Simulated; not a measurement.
`C=C=C(C)N` → `CC(C)C#N`  (isomerisation)

Program: an electronic-structure code. Geometries: PBE0-D4/def2-TZVP. ΔE: electronic, gas phase. CCSD(T)/CBS adds triple-zeta CCSD(T) − MP2 to the extrapolated MP2 energy (def2 sets, frozen cores). Functionals use def2-TZVPP. Each species was taken in one conformer, which may not be the lowest.

| level | ΔE (kJ/mol) | difference from CCSD(T)/CBS |
| --- | --- | --- |
| LDA (SPW92) | -94.1 | 53.0 |
| PBE-D4 | -115.2 | 31.9 |
| revPBE-D4 | -121.4 | 25.7 |
| r2SCAN-D4 | -125.2 | 21.9 |
| r2SCAN0-D4 | -130.6 | 16.5 |
| BHLYP-D4 | -138.0 | 9.1 |
| ωB97M-V | -140.6 | 6.5 |
| r2SCAN | -125.2 | 21.9 |
| r2SCAN0 | -130.7 | 16.4 |
| BHLYP | -138.0 | 9.1 |
| LC-ωPBE | -143.7 | 3.4 |
| HF/def2-SVP | -166.5 | -19.4 |
| MP2/def2-SVP | -183.0 | -35.9 |
| SCS-MP2/def2-QZVPP | -166.1 | -19.0 |
| MP2/CBS(def2) | -158.5 | -11.4 |
| CCSD/CBS(def2) | -149.9 | -2.8 |
| CCSD(T)/CBS | -147.1 | 0 |

Largest T1 diagnostic among the species: 0.012.

Leaving LDA and LC-ωPBE aside and taking each functional with its dispersion term where it has one, the values, not all of them listed here, spread over 32.3 kJ/mol, from PBE-QIDH to PBE-D4. LDA lies +20.9 kJ/mol from PBE without D4. From PBE to PBE0 (25 % exact exchange), in def2-TZVPP and without D4, ΔE moves by −9.7 kJ/mol. At CCSD(T), def2-SVP lies −21.7 kJ/mol from the extrapolated value and def2-TZVPP −8.7 kJ/mol.

CCSD(T)/CBS has its own doubt, a few kJ/mol and more with outer-core shells, so smaller differences from it don't rank the levels.

Wall times of runs on species here (12 atoms): revPBE-D4/def2-TZVPP single point (2 runs), 1.3 to 1.4 s each; r2SCAN0-D4/def2-TZVPP single point (2 runs), 2.3 to 2.5 s each; wB97M-V/def2-TZVPP single point (2 runs), 5.5 to 6.5 s each; PBE0-D4/def2-TZVP vibrational analysis (2 runs), 93 s to 1.7 min each. They ran on 4 threads of Intel Xeon Platinum 8488C or Intel Xeon Platinum 8581C. The hosts were shared, so the times are rough. The program was a development build.
